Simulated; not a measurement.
We consider antiferromagnetic bcc Cr, described by PBE (PAW).

Numerical settings: plane-wave cutoff 520 eV, 22×22×22 k mesh, Fermi–Dirac smearing of 0.048 eV width, spin-polarised with opposed moments, scalar-relativistic PAW data made under PBE.

Computed at the level's own relaxed cell.

Hill averages of the elastic tensor: K = 183.6 GPa, G = 125.6 GPa. Volume 11.765 Å³/atom, mean atomic mass 51.996 u.

Problem. Work out the density, the sound velocities of a polycrystal and the elastic Debye temperature, and Pugh's ratio at this level.

Solution. ρ = 1.66054 × 51.996/11.765 = 7.339 g/cm³. v_l = √[(K + 4G/3)/ρ] = 6.916 km/s and v_t = √(G/ρ) = 4.137 km/s. The mean follows from 3/v_m³ = 1/v_l³ + 2/v_t³: v_m = 4.578 km/s. Θ_D = (ħ/k_B) v_m (6π²/V)^(1/3) = 76.38 K Å s/km × 4.578 × 1.7138 Å⁻¹ = 599 K, counting all atoms of the cell. K/G = 1.46, to be set beside Pugh's rough bound of 1.75 between brittle and ductile metals.

Note: shear constants of such metals converge slowly with the k mesh; the commensurate order stands in for chromium's spin-density wave; the collinear magnetic order is the start's and need not be the measured one.
